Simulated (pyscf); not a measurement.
# Four-centre exchange: H₂B–F (SMILES BF) + HF (SMILES F) -> H₂B–F (SMILES BF) + HF (SMILES F)

Gas phase, singlet surface, charge 0. Bonds broken: B1–H3, F5–H6. Bonds formed: B1–H6, H3–F5. PySCF, gas phase, ωB97X-D3(BJ)/def2-SVP geometries. MP2 and CC: frozen core, UHF for open shells. ΔMP2 is the change of the MP2 total energy from the triple- to the quadruple-zeta basis.

Transition state (Å):

```xyz
6

B      0.2589     0.7947     0.2353
F      1.3354     1.4756    -0.0957
H      0.1232    -0.5485    -0.4541
H     -0.6780     1.3756     0.7254
F      0.3504    -1.8233    -0.2531
H      0.4801    -0.6958     0.4020
```

One imaginary mode, 2752i cm⁻¹; descent along it reached the two sides named. The side distances below are those where the descent stopped, not of relaxed minima, so the B–H bond of the same molecule differs between the two sides.

```json
[
 {"bond": "B1–H3", "change": "breaks", "reactant side (Å)": "1.120", "saddle": "1.516", "product side": "2.323"},
 {"bond": "F5–H6", "change": "breaks", "reactant side (Å)": "0.926", "saddle": "1.310", "product side": "2.484"},
 {"bond": "B1–H6", "change": "forms", "reactant side (Å)": "2.589", "saddle": "1.516", "product side": "1.212"},
 {"bond": "H3–F5", "change": "forms", "reactant side (Å)": "2.9", "saddle": "1.310", "product side": "0.927"}
]
```

Electronic energies relative to the separated reactants (kcal/mol):

| level | barrier | reaction energy | reverse barrier |
|---|---|---|---|
| ωB97X-D3(BJ)/def2-TZVP | 73.1 | 0.0 | 73.1 |
| PBE/def2-TZVP | 60.3 | 0.0 | 60.3 |
| r²SCAN/def2-TZVP | 67.0 | 0.0 | 67.0 |
| B3LYP-D3(BJ)/def2-TZVP | 70.4 | 0.0 | 70.4 |
| PBE0-D3(BJ)/def2-TZVP | 69.0 | 0.0 | 69.0 |
| M06-2X/def2-TZVP | 77.0 | 0.0 | 77.0 |
| ωB97M-D3(BJ)/def2-TZVP | 72.9 | 0.0 | 72.9 |
| HF/def2-TZVP | 98.5 | 0.0 | 98.5 |
| MP2/def2-QZVPP | 75.8 | 0.0 | 75.8 |
| CCSD/def2-TZVPP | 81.4 | 0.0 | 81.4 |
| CCSD(T)/def2-TZVPP | 77.5 | 0.0 | 77.5 |
| CCSD(T)/def2-TZVPP + ΔMP2(QZVPP) | 76.9 | 0.0 | 76.9 |

With CCSD(T)/def2-TZVPP + ΔMP2(QZVPP) energies and thermal terms (ideal gas, 1 atm, RRHO with modes under 100 cm⁻¹ raised to 100, one conformer, R ln 2 for rigid chiral ones), in kcal/mol:

```json
[
 {"T (K)": "298", "ΔH‡": "74.2", "ΔG‡": "82.4", "ΔH": "0.0", "ΔG": "0.0"},
 {"T (K)": "600", "ΔH‡": "74.4", "ΔG‡": "90.6", "ΔH": "0.0", "ΔG": "0.0"},
 {"T (K)": "900", "ΔH‡": "74.9", "ΔG‡": "98.7", "ΔH": "0.0", "ΔG": "0.0"},
 {"T (K)": "1200", "ΔH‡": "75.4", "ΔG‡": "106.5", "ΔH": "0.0", "ΔG": "0.0"}
]
```

The same reactants have a lower exit, to F–BH–F + H₂ (barrier +13.7 kcal/mol at ωB97M-D3(BJ), against +72.9 kcal/mol here). Another saddle between the same species, by other bonds, lies lower (12.6 kcal/mol against 72.9 kcal/mol at ωB97M-D3(BJ)). The CCSD(T) − MP2 part came from the unnamed code, without density fitting, on the same reference.
